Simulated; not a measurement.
# C2H2O4: energies up the ladder, part 2 of 2

Wanted for C2H2O4: energies up the ladder.

Gaussian bases. Earlier steps stand in the parts before.

## Step 7: Single point, B3LYP-D4/def2-TZVPPD

The input, input.yaml:

```yaml
crystal:
  periodic: [false, false, false]
  atoms:
    - { symbol: O, position_ang: [0.73318098, 1.54317364, -0.18514693] }
    - { symbol: C, position_ang: [0.67763098, 0.3553548, 0.00328493] }
    - { symbol: O, position_ang: [1.70453451, -0.43839723, 0.2253917] }
    - { symbol: C, position_ang: [-0.67291789, -0.38410014, 0.001578] }
    - { symbol: O, position_ang: [-0.79440096, -1.55379103, 0.18112253] }
    - { symbol: O, position_ang: [-1.67161725, 0.45817505, -0.22592769] }
    - { symbol: H, position_ang: [2.50707579, 0.09999066, 0.21025] }
    - { symbol: H, position_ang: [-1.28600615, 1.34277427, -0.33512253] }
basis:
  gaussian: { orbitals: def2-TZVPPD.json }
hamiltonian:
  xc: { name: B3LYP }
  dispersion: d4
```

Launch:

```
dft run input.yaml --threads 4 --pin off --max-ram 10240MiB --backend cpu --events-out ev --progress --plain --runs-dir out
```

The program printed:

```text
Warning: RAYON_NUM_THREADS=4 ignored (pool sized by the plan → 4); use --threads N
Engine: dft, x86_64-unknown-linux-gnu
Functional definition: B3LYP
  parameter a0 = 0.2
  parameter ax = 0.72
  parameter ac = 0.81
  exchange = (1 - a0 - ax)*slater_x + ax*b88_x + a0*exact_x
  correlation = (1 - ac)*vwn_rpa_c + ac*lyp_c
1202 factors; their error is unknown
mean field evaluation 1: about -10289.8335 eV, gradient 8.0e1 eV
mean field evaluation 2: about -10272.2632 eV, gradient 1.3e2 eV
mean field evaluation 4: about -10299.3727 eV, gradient 8.3e0 eV
mean field evaluation 8: about -10299.4780 eV, gradient 6.2e-2 eV
mean field evaluation 16: about -10299.4949 eV, gradient 5.7e-5 eV
mean field -10299.49492054 eV, -378.4994570816 hartree, gradient 5.6e-5 eV, S^2 0.000000; 0 other end points of the search recorded, 0 dependent functions left out
reference -10299.49520967 eV, -378.4994677069 hartree; 23, 23 occupied and 245, 245 virtual orbitals, 1202 factors
Total energy: -10299.72908365 eV, -378.5080624168 hartree
```

Run time: 2 s. Hardware: 4 threads of Intel Xeon Platinum 8488C (Sapphire Rapids), shared host; peak memory 0.53 GiB.

## Step 8: Single point, wB97M-V/def2-TZVPPD

Edit input.yaml of step 7 so:

```diff
@@ -14,3 +14,2 @@
 hamiltonian:
-  xc: { name: B3LYP }
-  dispersion: d4
+  xc: { name: wB97M-V }
```

Launch:

```
dft run input.yaml --threads 4 --pin off --max-ram 10240MiB --backend cpu --events-out ev --progress --plain --runs-dir out
```

The program printed, shortened:

```text
Warning: RAYON_NUM_THREADS=4 ignored (pool sized by the plan → 4); use --threads N
[...]
Functional definition: wB97M-V
[...]
  gx(w, u) = 1 - cx + cx01*u + cx10*w
  gss(w, u) = css00 + css04*u^4 + css10*w + css20*w^2 + css43*w^4*u^3
  gos(w, u) = cos00 + cos10*w + (cos20 + cos21*u)*w^2 + (cos60 + cos61*u)*w^6
[...]
      + integral(e_c_pw_mod_opposite_spin*gos(b97_w_opposite, b97_u_opposite)) + vv10(b, c)
1202 factors; their error is unknown
354 factors; integrals over basis functions are off by at most 2.8e-5 eV
[...]
mean field -10296.84980153 eV, -378.4022507508 hartree, gradient 2.0e-5 eV, S^2 0.000000; 0 other end points of the search recorded, 0 dependent functions left out
reference -10296.84987531 eV, -378.4022534620 hartree; 23, 23 occupied and 245, 245 virtual orbitals, 1202 factors
Total energy: -10296.84987531 eV, -378.4022534620 hartree
```

Wall time 4.8 s (4 threads of Intel Xeon Platinum 8488C (Sapphire Rapids), shared host); peak memory 0.73 GiB.

## Step 9: Single point, B2PLYP/def2-TZVPPD

Edit input.yaml of step 8 so:

```diff
@@ -14,2 +14,2 @@
 hamiltonian:
-  xc: { name: wB97M-V }
+  xc: { name: B2PLYP }
```

Launch:

```
dft run input.yaml --threads 4 --pin off --max-ram 10240MiB --backend cpu --events-out ev --progress --plain --runs-dir out
```

The program printed, shortened:

```text
Warning: RAYON_NUM_THREADS=4 ignored (pool sized by the plan → 4); use --threads N
[...]
Functional definition: B2PLYP
[...]
1647 factors; integrals over basis functions are off by at most 1.2e-3 eV
[...]
mean field -10281.71176697 eV, -377.8459382418 hartree, gradient 7.0e-6 eV, S^2 0.000000; 0 other end points of the search recorded, 0 dependent functions left out
6 core orbitals not correlated: weight in the atoms' cores, before any rotation towards them, 1.000 or more for the frozen orbitals, at most 0.000 for the correlated occupied ones
reference -10281.71194617 eV, -377.8459448269 hartree; 17, 17 occupied and 245, 245 virtual orbitals, 1647 factors
second order -40.99270574 eV of doubles, -0.00000000 eV of singles
Total energy: -10292.77997672 eV, -378.2526874475 hartree
```

Wall time 4.7 s (4 threads of Intel Xeon Platinum 8488C (Sapphire Rapids), shared host); peak memory 0.84 GiB.

## Step 10: Single point, LDA/def2-TZVPPD

Edit input.yaml of step 9 so:

```diff
@@ -14,2 +14,2 @@
 hamiltonian:
-  xc: { name: B2PLYP }
+  xc: lda
```

Launch:

```
dft run input.yaml --threads 4 --pin off --max-ram 10240MiB --backend cpu --events-out ev --progress --plain --runs-dir out
```

The program printed:

```text
Warning: RAYON_NUM_THREADS=4 ignored (pool sized by the plan → 4); use --threads N
[... 1 set-up line as earlier in the session ...]
Functional definition: SPW92
  exchange = slater_x
  correlation = pw_c
1202 factors; their error is unknown
mean field evaluation 1: about -10212.5065 eV, gradient 8.3e1 eV
mean field evaluation 2: about -10180.6718 eV, gradient 1.6e2 eV
mean field evaluation 4: about -10222.7954 eV, gradient 1.5e1 eV
mean field evaluation 8: about -10223.1715 eV, gradient 2.5e-1 eV
mean field evaluation 16: about -10223.1490 eV, gradient 6.5e-4 eV
mean field -10223.14898509 eV, -375.6937957028 hartree, gradient 4.6e-5 eV, S^2 0.000000; 0 other end points of the search recorded, 0 dependent functions left out
reference -10223.14904520 eV, -375.6937979119 hartree; 23, 23 occupied and 245, 245 virtual orbitals, 1202 factors
Total energy: -10223.14904520 eV, -375.6937979119 hartree
```

Wall time 0.99 s (4 threads of Intel Xeon Platinum 8488C (Sapphire Rapids), shared host); peak memory 0.35 GiB.

## Step 11: Single point, PBE0-D4/def2-SVPD

Edit input.yaml of step 10 so:

```diff
@@ -12,4 +12,5 @@
 basis:
-  gaussian: { orbitals: def2-TZVPPD.json }
+  gaussian: { orbitals: def2-SVPD }
 hamiltonian:
-  xc: lda
+  xc: pbe0
+  dispersion: d4
```

Launch:

```
dft run input.yaml --threads 4 --pin off --max-ram 10240MiB --backend cpu --events-out ev --progress --plain --runs-dir out
```

The program printed:

```text
Warning: RAYON_NUM_THREADS=4 ignored (pool sized by the plan → 4); use --threads N
[... 2 set-up lines as earlier in the session ...]
  parameter a = 0.25
[... 2 set-up lines as earlier in the session ...]
  exchange = (1 - a)*pbe_x(kappa = kappa, mu = beta*pi^2/3) + a*exact_x
[... 1 set-up line as earlier in the session ...]
1206 factors; their error is unknown
mean field evaluation 1: about -10268.8126 eV, gradient 7.1e1 eV
mean field evaluation 2: about -10254.2782 eV, gradient 1.2e2 eV
mean field evaluation 4: about -10277.1546 eV, gradient 6.4e0 eV
mean field evaluation 8: about -10277.2199 eV, gradient 2.2e-1 eV
mean field evaluation 16: about -10277.2172 eV, gradient 3.0e-4 eV
mean field -10277.21715738 eV, -377.6807643856 hartree, gradient 4.8e-5 eV, S^2 0.000000; 0 other end points of the search recorded, 0 dependent functions left out
reference -10277.21719564 eV, -377.6807657918 hartree; 23, 23 occupied and 125, 125 virtual orbitals, 1206 factors
Total energy: -10277.33828238 eV, -377.6852156475 hartree
```

Run time: 0.86 s. Hardware: 4 threads of Intel Xeon Platinum 8488C (Sapphire Rapids), shared host; peak memory 0.26 GiB.

## Step 12: Single point, PBE-D4/def2-SVPD

Edit input.yaml of step 11 so:

```diff
@@ -14,3 +14,3 @@
 hamiltonian:
-  xc: pbe0
+  xc: pbe
   dispersion: d4
```

Launch:

```
dft run input.yaml --threads 4 --pin off --max-ram 10240MiB --backend cpu --events-out ev --progress --plain --runs-dir out
```

The program printed, shortened:

```text
Warning: RAYON_NUM_THREADS=4 ignored (pool sized by the plan → 4); use --threads N
[... 6 set-up lines as earlier in the session ...]
1206 factors; their error is unknown
mean field evaluation 1: about -10266.6072 eV, gradient 8.1e1 eV
mean field evaluation 2: about -10227.0540 eV, gradient 1.7e2 eV
mean field evaluation 4: about -10277.3384 eV, gradient 1.5e1 eV
mean field evaluation 8: about -10277.7341 eV, gradient 2.3e-1 eV
mean field evaluation 16: about -10277.6500 eV, gradient 2.1e-4 eV
mean field -10277.65002532 eV, -377.6966719892 hartree, gradient 4.1e-5 eV, S^2 0.000000; 0 other end points of the search recorded, 0 dependent functions left out
reference -10277.65007544 eV, -377.6966738309 hartree; 23, 23 occupied and 125, 125 virtual orbitals, 1206 factors
Total energy: -10277.79607033 eV, -377.7020390443 hartree
```

Run time: 0.72 s. Hardware: 4 threads of Intel Xeon Platinum 8488C (Sapphire Rapids), shared host; peak memory 0.19 GiB.

## Step 13: Single point, CCSD(T)/def2-TZVPPD

Edit input.yaml of step 12 so:

```diff
@@ -12,5 +12,4 @@
 basis:
-  gaussian: { orbitals: def2-SVPD }
-hamiltonian:
-  xc: pbe
-  dispersion: d4
+  gaussian: { orbitals: def2-TZVPPD.json }
+correlation:
+  method: ccsd_t
```

Launch:

```
dft run input.yaml --threads 4 --pin off --max-ram 10240MiB --backend cpu --events-out ev --progress --plain --runs-dir out
```

The program printed, shortened:

```text
Warning: RAYON_NUM_THREADS=4 ignored (pool sized by the plan → 4); use --threads N
[...]
Functional definition: HF
[...]
1647 factors; integrals over basis functions are off by at most 1.2e-3 eV
[...]
mean field -10246.17665744 eV, -376.5400470528 hartree, gradient 6.2e-6 eV, S^2 0.000000; 0 other end points of the search recorded, 0 dependent functions left out
6 core orbitals not correlated: weight in the atoms' cores, before any rotation towards them, 1.000 or more for the frozen orbitals, at most 0.000 for the correlated occupied ones
reference -10246.17665744 eV, -376.5400470528 hartree; 17, 17 occupied and 245, 245 virtual orbitals, 1647 factors
second order -33.71259366 eV of doubles, -0.00000000 eV of singles
cycle   1  -32.62324232 eV  change     1.1e0 eV  update   1.5e-1
[...]
cycle  10  -33.67945592 eV  change   -2.6e-5 eV  update   2.3e-5
perturbative correction -1.50029079 eV, -0.0551346695 hartree
Total energy: -10281.35640415 eV, -377.8328788988 hartree
```

It took 2.2 min on 4 threads of Intel Xeon Platinum 8488C (Sapphire Rapids), shared host; peak memory 7.6 GiB.

## Step 14: Single point, MP2/def2-QZVPPD

Edit input.yaml of step 13 so:

```diff
@@ -12,4 +12,4 @@
 basis:
-  gaussian: { orbitals: def2-TZVPPD.json }
+  gaussian: { orbitals: def2-QZVPPD.json }
 correlation:
-  method: ccsd_t
+  method: mp2
```

Launch:

```
dft run input.yaml --threads 4 --pin off --max-ram 10240MiB --backend cpu --events-out ev --progress --plain --runs-dir out
```

The program printed:

```text
Warning: RAYON_NUM_THREADS=4 ignored (pool sized by the plan → 4); use --threads N
[... 2 set-up lines as earlier in the session ...]
  exchange = exact_x
  correlation = 0
2751 factors; integrals over basis functions are off by at most 1.2e-3 eV
mean field evaluation 1: about -10240.5159 eV, gradient 5.8e1 eV
mean field evaluation 2: about -10240.6378 eV, gradient 5.8e1 eV
mean field evaluation 4: about -10246.4939 eV, gradient 5.1e0 eV
mean field evaluation 8: about -10246.5925 eV, gradient 7.0e-1 eV
mean field -10246.59666913 eV, -376.5554821980 hartree, gradient 4.9e-6 eV, S^2 0.000000; 0 other end points of the search recorded, 0 dependent functions left out
6 core orbitals not correlated: weight in the atoms' cores, before any rotation towards them, 1.000 or more for the frozen orbitals, at most 0.000 for the correlated occupied ones
reference -10246.59666913 eV, -376.5554821980 hartree; 17, 17 occupied and 433, 433 virtual orbitals, 2751 factors
second order -36.17793360 eV of doubles, -0.00000000 eV of singles
Total energy: -10282.77460273 eV, -377.8849967354 hartree
```

Run time: 15 s. Hardware: 4 threads of Intel Xeon Platinum 8488C (Sapphire Rapids), shared host; peak memory 2.9 GiB.

## Step 15: Extrapolation to the basis-set limit

CCSD(T)/CBS estimate, frozen core: MP2 correlation extrapolated, CCSD(T) less MP2 from the smaller set, from def2-TZVPPD and def2-QZVPPD: mean field -10246.6545 eV, total -10286.1258 eV. The exponents are 7.88 (mean field) and 2.97 (correlation).

## Step 16: Geometries side by side

| level | O1–C2 (Å) | C2–O3 (Å) | C2–C4 (Å) | rotational constants (MHz) | dipole (D) | highest frequency (cm⁻¹) | CPU time |
| --- | --- | --- | --- | --- | --- | --- | --- |
| PBE0-D4/def2-TZVPPD | 1.2040 | 1.3168 | 1.5397 | 6011.3, 3721, 2298.3 | 3.16 | 3795 | 89 s |

Constants are for the commonest isotopes at the equilibrium geometry; times are CPU times of the relaxations.

## Step 17: Total energies

| level | energy (eV) | CPU time |
| --- | --- | --- |
| PBE-D4/def2-TZVPPD | -10289.0579 | 5.2 s |
| r2SCAN-D4/def2-TZVPPD | -10294.6070 | 8.1 s |
| B3LYP-D4/def2-TZVPPD | -10299.7291 | 7.2 s |
| wB97M-V/def2-TZVPPD | -10296.8499 | 18 s |
| B2PLYP/def2-TZVPPD | -10292.7800 | 17 s |
| LDA/def2-TZVPPD | -10223.1490 | 3.3 s |
| PBE0-D4/def2-SVPD | -10277.3383 | 3 s |
| PBE-D4/def2-SVPD | -10277.7961 | 2.5 s |
| CCSD(T)/def2-TZVPPD | -10281.3564 | 8.9 min |
| MP2/def2-QZVPPD | -10282.7746 | 57 s |
| CCSD(T)/CBS | -10286.1258 | - |

## Step 18: Results

This closing draws on all 2 parts.

```
                          quantity            value
      O1–C2 at PBE0-D4/def2-TZVPPD          1.204 Å
      C2–O3 at PBE0-D4/def2-TZVPPD          1.317 Å
      C2–C4 at PBE0-D4/def2-TZVPPD          1.540 Å
frequencies at PBE0-D4/def2-TZVPPD  92 to 3795 cm⁻¹
             energy at CCSD(T)/CBS    -10286.126 eV
```

**Reading.** No mode is imaginary, so the geometry is a minimum. These totals serve in differences with atoms or fragments at the same level; alone they don't rank the methods.
